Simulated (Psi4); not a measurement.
# [CF3]− (SMILES F[C-](F)F): TPSS/6-311+G(d,p) (sweep point 7)

What is the vertical ionisation energy of [CF3]− at TPSS/6-311+G** (sweep point 7)? 

The results are computed with Psi4 1.11.

4 further runs of the same task are left out: 4 set aside as unsound or not needed.

## (1) The molecule

The species is [CF3]− (4 atoms), meant as a singlet with charge -1. SMILES: `F[C-](F)F`. The shape is that of a PBE0-D4/def2-TZVPD optimisation.

Bond lengths: F1–C2 1.420 Å, C2–F3 1.420 Å, C2–F4 1.420 Å. Angles: F1–C2–F3 100.0°, F1–C2–F4 100.0°, F3–C2–F4 100.0°.

## (2) A single-point energy at TPSS/6-311+G(d,p) (sweep point 7)

File input.dat:

```
memory 1600 mb

molecule {
  -1 1
  F     -1.222100     0.038800     0.331900
  C     -0.066700    -0.100500    -0.481500
  F      0.670200    -1.034400     0.293700
  F      0.618700     1.096100    -0.144200
  symmetry c1
}

set puream true
set scf_type pk
set dft_radial_points 150
set dft_spherical_points 974

e_tot = energy('tpss/6-311+G**')
```

Launch:

```console
$ psi4 -n 1 input.dat output.dat
```

output.dat:

```text
[...]
  Running in c1 symmetry.
[...]
  Nuclear repulsion =  119.483227598376715
[...]
  Multiplicity = 1
[...]
  Nalpha       = 17
  Nbeta        = 17
[...]
    Number of basis functions: 88
[...]
   @RKS iter   1:  -337.61178171014132   -3.89786e-01   7.29324e-03 ADIIS/DIIS
[...]
   @RKS iter   9:  -337.76322674169666   -8.35337e-09   5.68879e-08 DIIS
[...]
    Orbital Energies [Eh]
    ---------------------
    Doubly Occupied:
       1A    -24.176581     2A    -24.176523     3A    -24.176511
       4A     -9.908256     5A     -0.948027     6A     -0.872184
       7A     -0.872122     8A     -0.374171     9A     -0.254687
      10A     -0.254662    11A     -0.206334    12A     -0.155758
      13A     -0.155747    14A     -0.113832    15A     -0.113808
      16A     -0.099766    17A      0.036050
[...]
  @RKS Final Energy:  -337.76322674169666
   => Energetics <=
    Nuclear Repulsion Energy =            119.4832275983767147
    One-Electron Energy =                -715.5523294094170978
    Two-Electron Energy =                 295.3187246899592537
    DFT Exchange-Correlation Energy =     -37.0128496206155475
    Empirical Dispersion Energy =           0.0000000000000000
    VV10 Nonlocal Energy =                  0.0000000000000000
    Total Energy =                       -337.7632267416966556
[...]
 Multipole Moments:
 ------------------------------------------------------------------------------------
     Multipole            Electronic (a.u.)      Nuclear  (a.u.)        Total (a.u.)
 ------------------------------------------------------------------------------------
 L = 1.  Multiply by 2.5417464519 to convert [e a0] to [Debye]
 Dipole X            :          0.1215128           -0.0437911            0.0777217
 Dipole Y            :          0.1832808           -0.0659573            0.1173234
 Dipole Z            :          0.8753654           -0.3159882            0.5593772
 Magnitude           :                                                    0.5768087
[...]
```

It took 30 s on 1 thread of Intel Xeon 6975P-C (Granite Rapids), shared host; peak memory 0.97 GiB.

## (3) Doublet neutral CF3 at the same level

File cf3.inp:

```
memory 1600 MB

molecule m {
  0 2
  F     -1.222100     0.038800     0.331900
  C     -0.066700    -0.100500    -0.481500
  F      0.670200    -1.034400     0.293700
  F      0.618700     1.096100    -0.144200
  symmetry c1
}

set reference uks
set puream true
set scf_type pk
set dft_radial_points 150
set dft_spherical_points 974
set maxiter 100

e_tot, wfn = energy("tpss/6-311+G**", return_wfn=True)
```

Launch:

```console
$ psi4 cf3.inp cf3.out -n 1
```

cf3.out:

```text
[...]
  Running in c1 symmetry.
[...]
  Nuclear repulsion =  119.483227598376715
[...]
  Multiplicity = 2
[...]
  Nalpha       = 17
  Nbeta        = 16
[...]
    Number of basis functions: 88
[...]
   @UKS iter   1:  -337.59994047146870   -3.77945e-01   5.53978e-03 DIIS/ADIIS
[...]
   @UKS iter   9:  -337.66437286139097   -1.14053e-08   2.69019e-07 DIIS
[...]
   @S^2 Observed:                7.522644112E-01
[...]
    Orbital Energies [Eh]
    ---------------------
    Alpha Occupied:
       1A    -24.471028     2A    -24.470971     3A    -24.470959
       4A    -10.283847     5A     -1.238331     6A     -1.158955
       7A     -1.158892     8A     -0.670988     9A     -0.544911
      10A     -0.544885    11A     -0.513065    12A     -0.433688
      13A     -0.433673    14A     -0.389210    15A     -0.389187
      16A     -0.373911    17A     -0.328387
    Alpha Virtual:
      18A     -0.014828    19A     -0.014777    20A      0.015878
      21A      0.037705    22A      0.068111    23A      0.068135
      24A      0.097260    25A      0.201353    26A      0.201360
[...]
  @UKS Final Energy:  -337.66437286139097
   => Energetics <=
    Nuclear Repulsion Energy =            119.4832275983767147
    One-Electron Energy =                -705.9525207416634203
    Two-Electron Energy =                 285.4821669990406576
    DFT Exchange-Correlation Energy =     -36.6772467171449463
    Empirical Dispersion Energy =           0.0000000000000000
    VV10 Nonlocal Energy =                  0.0000000000000000
    Total Energy =                       -337.6643728613909730
[...]
 Multipole Moments:
 ------------------------------------------------------------------------------------
     Multipole            Electronic (a.u.)      Nuclear  (a.u.)        Total (a.u.)
 ------------------------------------------------------------------------------------
 L = 1.  Multiply by 2.5417464519 to convert [e a0] to [Debye]
 Dipole X            :         -0.0183144           -0.0437911           -0.0621055
 Dipole Y            :         -0.0274176           -0.0659573           -0.0933750
 Dipole Z            :         -0.1331318           -0.3159882           -0.4491200
 Magnitude           :                                                    0.4629090
[...]
```

It took 53 s on 1 thread of Intel Xeon 6975P-C (Granite Rapids), shared host; peak memory 0.97 GiB.

## (4) Outcome

At TPSS/6-311+G** (sweep point 7):

```
                                                             quantity          value
                                         singlet [CF3]−: total energy  -337.76323 Eh
                                          singlet [CF3]−: HOMO energy        0.98 eV
                                          singlet [CF3]−: LUMO energy        5.18 eV
singlet [CF3]−: HOMO–LUMO gap (to an unbound level, set by the basis)        4.20 eV
                                    doublet neutral CF3: total energy  -337.66437 Eh
                                   doublet neutral CF3: dipole moment         1.18 D
              doublet neutral CF3: HOMO energy (highest over α and β)       -8.94 eV
               doublet neutral CF3: LUMO energy (lowest over α and β)       -6.37 eV
                                            doublet neutral CF3: ⟨S²⟩          0.752
                  vertical detachment energy (to the doublet neutral)       2.690 eV
```

What this shows: The vertical ionisation energy comes to 2.69 eV (62 kcal/mol). −ε(HOMO) before ionisation, -0.98 eV, is 3.67 eV below this ionisation energy. The HOMO (singlet [CF3]−) lies at positive energy, 0.98 eV, as semi-local functionals often give for anions; only total energies tell whether the electron is bound.
